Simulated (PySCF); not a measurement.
## Vertical excitation energies

C4H10S.
Atom-mapped SMILES: `[CH3:1][CH2:2][CH2:3][CH2:4][SH:5]` (hydrogens: H6, H7, H8 on C1; H9, H10 on C2; H11, H12 on C3; H13, H14 on C4; H15 on S5)

Cartesian coordinates in Å at the PBE0-D3(BJ)/def2-SVP level; atoms count from 1:
```
atom  x, y, z in Å
C1    -2.0603    0.6715    0.4674
C2    -0.9282    0.0409   -0.3281
C3     0.3667   -0.0787    0.4661
C4     1.4968   -0.7049   -0.3323
S5     3.0375   -0.9516    0.6016
H6    -2.2896    0.0823    1.3697
H7    -2.9833    0.7428   -0.1274
H8    -1.7975    1.6893    0.7980
H9    -0.7425    0.6329   -1.2419
H10   -1.2330   -0.9615   -0.6773
H11    0.6789    0.9226    0.8139
H12    0.1988   -0.6756    1.3788
H13    1.7098   -0.1241   -1.2441
H14    1.2180   -1.7177   -0.6664
H15    3.2951    0.3558    0.8235
```

Theory: TDDFT PBE0/def2-SVPD, vertical, gas phase, core orbitals frozen in the response in PySCF.

Task: What does the calculation give for the low-lying excited states?

Result: 

| state | E (eV) | E (hartree) | f | main configurations (H = HOMO, L = LUMO) |
| --- | --- | --- | --- | --- |
| S1 | 5.47 | 0.2011 | 0.0075 | H→L (92%) |
| S2 | 6.19 | 0.2274 | 0.031 | H→L+1 (90%) |
| S3 | 6.84 | 0.2515 | 0.014 | H→L+2 (50%), H→L+3 (28%), H→L+1 (8%) |
| S4 | 6.98 | 0.2565 | 0.0064 | H→L+3 (55%), H→L+2 (30%), H→L+4 (11%) |
| S5 | 7.12 | 0.2617 | 0.022 | H→L+4 (85%) |
| S6 | 7.81 | 0.2871 | 0.019 | H→L+5 (47%), H→L+6 (38%) |
| S7 | 7.94 | 0.2919 | 0.038 | H→L+6 (48%), H→L+5 (43%) |
| S8 | 8.03 | 0.2952 | 0.017 | H-1→L (87%) |
| S9 | 8.24 | 0.3030 | 0.052 | H→L+8 (76%), H→L+7 (8%) |
| S10 | 8.34 | 0.3065 | 0.0090 | H→L+7 (86%) |

Triplets (Tamm–Dancoff): T1 5.04 eV, H→L (84%); T2 5.71 eV, H→L+1 (82%); T3 6.72 eV, H→L+3 (37%), H→L+2 (26%), H→L+6 (14%); T4 6.89 eV, H→L+2 (49%), H→L+3 (33%), H→L+5 (8%).

The lowest singlet comes at 227 nm (528 kJ/mol) in the ultraviolet; it is weak; its leading configuration is HOMO→LUMO (92%). The most intense listed level is S9 at 8.24 eV (150 nm, f = 0.052), 2.77 eV above S1. Löwdin shares by element: HOMO sulfur 75%, carbon 10% or more, hydrogen 6% or more; LUMO sulfur 45%, carbon 16% or more, hydrogen 15% or more (atoms not listed hold the other 24%). The oscillator strengths of these states sum to 0.215; summed over the whole spectrum of an exact calculation they would give the number of electrons, 50 (Thomas–Reiche–Kuhn). Of the 10 states listed, 7 reach f = 0.01 and none stays under 0.0005. The listed states span 2.87 eV, and the widest gap between neighbours is 0.71 eV (S1 to S2). All these states lie below the vertical ionisation energy of 9.06 eV (ΔSCF). Singlets were solved by full linear response, triplets in the Tamm–Dancoff approximation.

One conformer stands for the species.

Run time: the TDDFT PBE0/def2-SVPD run behind this (15 atoms in its input) took 51 s (wall time) on one thread of Arm Neoverse V1, with a peak memory of 0.85 GiB. The host was shared with other jobs, which can slow a run.
